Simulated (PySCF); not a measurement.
The scaffold formyl-X carries different groups X. Gas-phase values, no solvent. One relaxed conformer stands for each flexible species; it need not be the lowest. Strings in code marks are SMILES.

Computed with M06-2X/def2-TZVP // B3LYP-D3(BJ)/def2-TZVP run with PySCF 2.14.0. All candidates: neutral, multiplicity 1. Delta-SCF ions had no search for a lower state. Excitations are Tamm–Dancoff values on a coarser integration grid. The basis has no diffuse functions, so Rydberg states are missing or too high.

| Property | Result |
|---|---|
| T1 excitation (TDA) | 3.17 eV |
| vertical ionisation energy (Delta-SCF) | 12.02 eV |
| S1 excitation (TDA) | 3.71 eV |

Task: Say which member has these values.
A) `O=C[SeH]` (O–C–Se–H torsion 180°)
B) `N#CC=O`
C) `[C-]#[N+]C=O`
D) `CCC=O` (C–C–C–O torsion 124°)

Result: B, `N#CC=O`. The others give `O=C[SeH]` (O–C–Se–H torsion 180°): 3.82 eV, 9.96 eV, 4.25 eV; `[C-]#[N+]C=O`: 3.89 eV, 12.10 eV, 4.43 eV; `CCC=O` (C–C–C–O torsion 124°): 3.60 eV, 10.07 eV, 4.10 eV
